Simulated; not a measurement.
Input (CCSD(T)/aug-cc-pVDZ):

Input:
```yaml
crystal:
  periodic: [false, false, false]
  atoms:
    - {symbol: O, position_ang: [-0.12772971, -0.12310551, 1.32424015]}
    - {symbol: C, position_ang: [-0.00559836, -0.01303083, 0.05921981]}
    - {symbol: C, position_ang: [0.07681222, 1.30130937, -0.59224654]}
    - {symbol: C, position_ang: [0.05130217, -1.27018044, -0.69032725]}
    - {symbol: H, position_ang: [-0.25717763, 2.12014548, 0.04404421]}
    - {symbol: H, position_ang: [0.28337974, -2.11713039, -0.04931489]}
    - {symbol: H, position_ang: [-0.47151742, 1.29428595, -1.53586417]}
    - {symbol: H, position_ang: [1.13164237, 1.46417555, -0.85506132]}
    - {symbol: H, position_ang: [0.74230290, -1.18907807, -1.53062019]}
    - {symbol: H, position_ang: [-0.94637008, -1.42304853, -1.12830401]}
    - {symbol: H, position_ang: [-0.19551848, 0.72690564, 1.80132319]}
basis:
  gaussian:
    orbitals: aug-cc-pVDZ
total_charge: 1
magnetization: {spin_polarized: false}
correlation: {method: ccsd_t, electrons: outside_noble_gas}
output: {forces: true}
```

Output:

```
WARN dft: RAYON_NUM_THREADS=4 ignored (pool sized by the plan → 4); use --threads N
Functional definition: HF
integrals: 0.47 GiB planned
1520 factors; integrals over basis functions are off by at most 6.5e-4 eV
mean field: 0.66 GiB planned
mean field evaluation 1: about -5227.6828 eV, gradient 4.9e1 eV
mean field evaluation 2: about -5227.6836 eV, gradient 4.9e1 eV
mean field evaluation 4: about -5233.2067 eV, gradient 4.6e0 eV
mean field evaluation 8: about -5233.2760 eV, gradient 2.8e-1 eV
mean field evaluation 16: about -5233.2658 eV, gradient 1.7e0 eV
mean field -5233.27643855 eV, -192.3193618746 hartree, gradient 2.5e-6 eV, S^2 0.000000; 0 other end points of the search recorded, 0 dependent functions left out
4 core orbitals not correlated
reference -5233.27643855 eV, -192.3193618746 hartree; 12, 12 occupied and 139, 139 virtual orbitals, 1520 factors
densities: 2.79 GiB planned
second order -16.63361629 eV of doubles, -0.00000000 eV of singles
coupled cluster: 1.43 GiB planned
cycle   1  -17.28874085 eV  change   -6.6e-1 eV  update   9.9e-2
cycle   2  -17.73365098 eV  change   -4.4e-1 eV  update   2.9e-2
cycle   3  -17.85114270 eV  change   -1.2e-1 eV  update   1.7e-2
cycle   4  -17.84701861 eV  change    4.1e-3 eV  update   5.1e-3
cycle   5  -17.84506516 eV  change    2.0e-3 eV  update   2.1e-3
cycle   6  -17.84531604 eV  change   -2.5e-4 eV  update   6.3e-4
cycle   7  -17.84505237 eV  change    2.6e-4 eV  update   2.5e-4
cycle   8  -17.84509253 eV  change   -4.0e-5 eV  update   9.0e-5
cycle   9  -17.84512776 eV  change   -3.5e-5 eV  update   3.0e-5
cycle  10  -17.84512179 eV  change    6.0e-6 eV  update   1.0e-5
cycle  11  -17.84513006 eV  change   -8.3e-6 eV  update   3.1e-6
perturbative correction -0.58809560 eV, -0.0216121147 hartree
the calculation of the forces begins
Total energy: -5251.70966422 eV, -192.9967704233 hartree
Atom 0 at    -0.127730    -0.123106     1.324240 Å, force    -0.072913    -0.355285     0.821956 eV/Å
Atom 1 at    -0.005598    -0.013031     0.059220 Å, force     0.035773     0.179935    -0.167885 eV/Å
Atom 2 at     0.076812     1.301309    -0.592247 Å, force     0.040225     0.301917    -0.162219 eV/Å
Atom 3 at     0.051302    -1.270180    -0.690327 Å, force    -0.032542    -0.332070    -0.185491 eV/Å
Atom 4 at    -0.257178     2.120145     0.044044 Å, force    -0.158040     0.328250     0.286753 eV/Å
Atom 5 at     0.283380    -2.117130    -0.049315 Å, force     0.113429    -0.333384     0.287402 eV/Å
Atom 6 at    -0.471517     1.294286    -1.535864 Å, force    -0.255772    -0.036594    -0.361291 eV/Å
Atom 7 at     1.131642     1.464176    -0.855061 Å, force     0.398479     0.016571    -0.067657 eV/Å
Atom 8 at     0.742303    -1.189078    -1.530620 Å, force     0.309578     0.066552    -0.304556 eV/Å
Atom 9 at    -0.946370    -1.423049    -1.128304 Å, force    -0.370800    -0.011422    -0.128906 eV/Å
Atom 10 at    -0.195518     0.726906     1.801323 Å, force    -0.007418     0.175531    -0.018105 eV/Å
Dipole moment:    -0.007660     0.312793    -0.017193 e Å
```
